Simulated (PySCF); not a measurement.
# CH4N2O (urea): levels of theory compared

Wanted: a comparison of 6 runs (HF/STO-3G, HF/3-21G, B3LYP/6-31G*, B2PLYP/def2-SVPD, wB97M-V/def2-SVPD, SCS-MP2/def2-SVPD) of CH4N2O (urea). Input form: a Python script.

Program for the calculation: PySCF 2.14.0.

2 further runs of the same task are left out: 2 set aside as unsound or not needed.

## (1) The system as given

CH4N2O: 8 atoms, total charge 0, spin state singlet. As SMILES, `NC(N)=O`. The shape is that of a PBE0-D4/def2-TZVP optimisation. This is one conformer, not always the lowest.

Bond lengths: N1–C2 1.376 Å, C2–N3 1.376 Å, C2–O4 1.211 Å, N1–H5 1.006 Å, N1–H6 1.006 Å, N3–H7 1.006 Å, N3–H8 1.006 Å. Angles: N1–C2–N3 114.1°, N1–C2–O4 122.9°, N3–C2–O4 122.9°, C2–N1–H5 113.4°, C2–N1–H6 118.4°, C2–N3–H7 113.4°, C2–N3–H8 118.4°, H5–N1–H6 115.2°, H7–N3–H8 115.2°.

## (2) The energy at HF/STO-3G (run 1)

Contents of input.py:

```python
from pyscf import gto

mol = gto.Mole()
mol.atom = '''
N   -0.091180   1.153200  -0.236100
C   -0.242410  -0.206120  -0.390990
N    0.326430  -0.953280   0.615330
O   -0.825140  -0.701360  -1.330440
H   -0.670530   1.692970  -0.856600
H   -0.003880   1.521090   0.696140
H    0.387130  -1.933960   0.399490
H    1.119580  -0.572540   1.103170
'''
mol.charge = 0
mol.max_memory = 1860
mol.basis = 'sto-3g'
mol.verbose = 4
mol.build()

mf = mol.RHF()
mf.conv_tol = 1e-10
mf.kernel()
if not mf.converged:
    mf = mf.newton().run(mf.mo_coeff, mf.mo_occ)

etot = mf.e_tot
print('E = %.10f Eh' % etot)
```

Started as:

```sh
$ OMP_NUM_THREADS=1 python input.py
```

Standard output:

```text
PySCF version 2.14.0

[... 64 lines left out ...]
converged SCF energy = -221.018178495232
E = -221.0181784952 Eh
```

It took 0.62 s on 1 thread of Arm Neoverse V2, shared host; peak memory 0.12 GiB.

## (3) The energy at HF/3-21G (run 2)

Contents of run.py:

```python
from pyscf import gto

system = gto.M(
    atom='''
N   -0.091180   1.153200  -0.236100
C   -0.242410  -0.206120  -0.390990
N    0.326430  -0.953280   0.615330
O   -0.825140  -0.701360  -1.330440
H   -0.670530   1.692970  -0.856600
H   -0.003880   1.521090   0.696140
H    0.387130  -1.933960   0.399490
H    1.119580  -0.572540   1.103170
''',
    basis='3-21g',
    max_memory=1860,
    verbose=3,
    spin=0,
)

mf = system.RHF()
mf.conv_tol = 1e-10
mf.kernel()
if not mf.converged:
    mf = mf.newton().run(mf.mo_coeff, mf.mo_occ)

e_tot = mf.e_tot
print('E = %.10f Eh' % e_tot)
```

Started as:

```sh
$ OMP_NUM_THREADS=1 python run.py
```

Standard output:

```text
converged SCF energy = -222.732209280172
E = -222.7322092802 Eh
```

Wall time 0.64 s (1 thread of Arm Neoverse V2, shared host); peak memory 0.12 GiB.

Runs 3 to 5 aren't shown in full; the table further down has their settings and results.

## (4) A single-point energy at SCS-MP2/def2-SVPD (run 6)

Contents of input.py:

```python
# NC(N)=O
from pyscf import gto, scf, mp

system = gto.M(
    atom='''
N   -0.091180   1.153200  -0.236100
C   -0.242410  -0.206120  -0.390990
N    0.326430  -0.953280   0.615330
O   -0.825140  -0.701360  -1.330440
H   -0.670530   1.692970  -0.856600
H   -0.003880   1.521090   0.696140
H    0.387130  -1.933960   0.399490
H    1.119580  -0.572540   1.103170
''',
    verbose=4,
    max_memory=1860,
    basis='def2-svpd',
)

mf = scf.RHF(system)
mf.conv_tol = 1e-10
mf.kernel()
if not mf.converged:
    mf = mf.newton().run(mf.mo_coeff, mf.mo_occ)

pt = mp.MP2(mf, frozen=4).run()
etot = mf.e_tot + 1.2 * pt.e_corr_os + pt.e_corr_ss / 3
print(f'total energy: {etot:.8f} hartree')
```

Started as:

```sh
$ OMP_NUM_THREADS=1 python input.py
```

Standard output:

```text
PySCF version 2.14.0

[... 66 lines left out ...]
converged SCF energy = -223.841373197483
[... 1 line left out ...]
******** <class 'pyscf.mp.mp2.RMP2'> ********
nocc = 12, nmo = 111
frozen orbitals 4
E(RMP2) = -224.519663003961  E_corr = -0.678289806477614
E(SCS-RMP2) = -224.500102817111  E_corr = -0.658729619627496
E_corr(same-spin) = -0.179097863244971
E_corr(oppo-spin) = -0.499191943232643
total energy: -224.50010282 hartree
```

Wall time 3.3 s (1 thread of Arm Neoverse V2, shared host); peak memory 0.35 GiB.

## (5) All runs side by side

| run | level | integration grid | frozen core orbitals | energy (Eh) | dipole moment (D) of the reference | HOMO energy (eV) | LUMO energy (eV) | wall time |
| --- | --- | --- | --- | --- | --- | --- | --- | --- |
| 1 | HF/STO-3G | – | – | -221.018178 | 2.64 | -8.05 | 9.74 | 0.62 s |
| 2 | HF/3-21G | – | – | -222.732209 | 3.91 | -10.83 | 6.58 | 0.64 s |
| 3 | B3LYP/6-31G* (spherical functions) | 5 | – | -225.255380 | 3.65 | -6.74 | 1.70 | 11 s |
| 4 | B2PLYP/def2-SVPD | 5 | 4 | -224.920168 | 4.00 | -9.15 | 1.13 | 23 s |
| 5 | wB97M-V/def2-SVPD | 5 | – | -225.048340 | 3.90 | -10.11 | 1.52 | 98 s |
| 6 | SCS-MP2/def2-SVPD | – | 4 | -224.500103 | 4.15 | -11.54 | 2.55 | 3.3 s |

## (6) Summary of results

| quantity | value |
| --- | --- |
| run 6: total energy | -224.50010 Eh |
| run 6: dipole moment (Hartree–Fock density) | 4.15 D |
| run 6: HOMO energy (Hartree–Fock orbitals) | -11.54 eV |
| run 6: LUMO energy (Hartree–Fock orbitals) | 2.55 eV |
| run 6: HOMO–LUMO gap (Hartree–Fock orbitals) | 14.10 eV |
| run 6: correlation energy (4 core orbitals frozen) | -658.7 mEh |

In words: Over runs 1, 2, 3, 4, 5 the dipole moment (its size) runs from 2.64 D (HF/STO-3G) to 4.00 D (B2PLYP/def2-SVPD). The two ends differ in method and basis. A double hybrid's value is that of its SCF part. Over runs 1, 2, 3, 4, 5 the HOMO–LUMO gap runs from 8.43 eV (B3LYP/6-31G*) to 17.79 eV (HF/STO-3G). Totals of different functionals can't be ranked against each other. In run 1 the basis is minimal, so the values are rough. All runs together took 2.3 min, the longest 98 s.
